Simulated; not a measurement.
CsCl-type TlCl was calculated with r²SCAN (plane waves, PAW).

Excerpt of the program's output:

```
Crystal: 2 atoms, lattice volume = 57.685 Å³
Basis set: ecut = 560 eV, 1743 PW (Γ), exchange–correlation on 90×90×90 points (27 copies of the dense FFT grid, shifted against one another)
Bands: 14, of which v1, the nominal top of the filled ones, is band 10 counted from 1 (9 counted from 0)
Symmetry: 48 space group operations
Space group: Pm-3m (ITA 221), of the structure as read, at distance tolerance 3.9e-5 Å
k-points: 56 of 1000
Functional: x = r2scan, c = r2scan; τ floored in thin density (d = 2e-4 eV/Å³)
SCF iter   1: F=—  HF=-12544.457807 eV  |F-HF|=—  |Δ(HF+E_count)|=         —  Δρ=6.78e-3  dr2=2.05e-2  dr2_τ=2.83e-3
SCF iter   2: F=—  HF=-12544.454060 eV  |F-HF|=—  |Δ(HF+E_count)|=   3.75e-3  Δρ=1.65e-3  dr2=1.25e-3  dr2_τ=5.78e-4
  ...
SCF iter   6: F=—  HF=-12544.453968 eV  |F-HF|=—  |Δ(HF+E_count)|=   4.94e-6  Δρ=2.40e-6  dr2=4.65e-9  dr2_τ=4.65e-10
SCF iter   7: F=-12544.453968 eV  HF=-12544.453968 eV  |F-HF|=5.46e-11  |Δ(HF+E_count)|=  5.22e-10  Δρ=3.25e-7  dr2=3.99e-11  dr2_τ=7.76e-12
SCF 1 converged in 7 iterations: F = -12544.453968 eV  dr2 = 3.99e-11
SCF converged after 7 iterations
Free energy (F): -12544.453968 eV
Internal energy: -12544.453968 eV  (E = F + TS)
E sigma→0 (E₀):  -12544.453968 eV
Fermi energy:    5.876941 eV
--- Forces (eV/Å), atoms counted from 1 ---
  atom   1  Tl     0.00000000     0.00000000    -0.00000000
  atom   2  Cl     0.00000000    -0.00000000    -0.00000000
--- Stress (GPa, compression-positive) ---
       -0.529965       0.000000       0.000000
        0.000000      -0.529965       0.000000
        0.000000       0.000000      -0.529965
  P = ⅓ Tr σ = -0.5300 GPa (-5.300 kbar)
```

### Question
Write an input file that could have produced this run (the log leaves some choices open).

### Answer
One answer among several that fit: 
Input:
```yaml
crystal:
  lattice:
    - [3.8638463522, 0.0, 0.0]
    - [0.0, 3.8638463522, 0.0]
    - [0.0, 0.0, 3.8638463522]
  atoms:
    - { symbol: Tl, position: [0.0, 0.0, 0.0] }
    - { symbol: Cl, position: [0.5, 0.5, 0.5] }
basis:
  ecutwfc: 560
  ecutrho_ratio: 4
  xc_grid: 3
kpoints:
  mp_grid: { grid: [10, 10, 10] }
hamiltonian:
  xc: r2scan
  dispersion: none
  pseudopotentials: { kind: paw }
scf:
  occupations: { method: fermi_dirac, width: 0.01 }
  convergence: { dr2_threshold: 0.0000000002 }
output:
  forces: true
  stress: true
  eigenvalues: true
```

The cell is one volume of an energy–volume scan, off the minimum.

The PAW data were made under PBE.
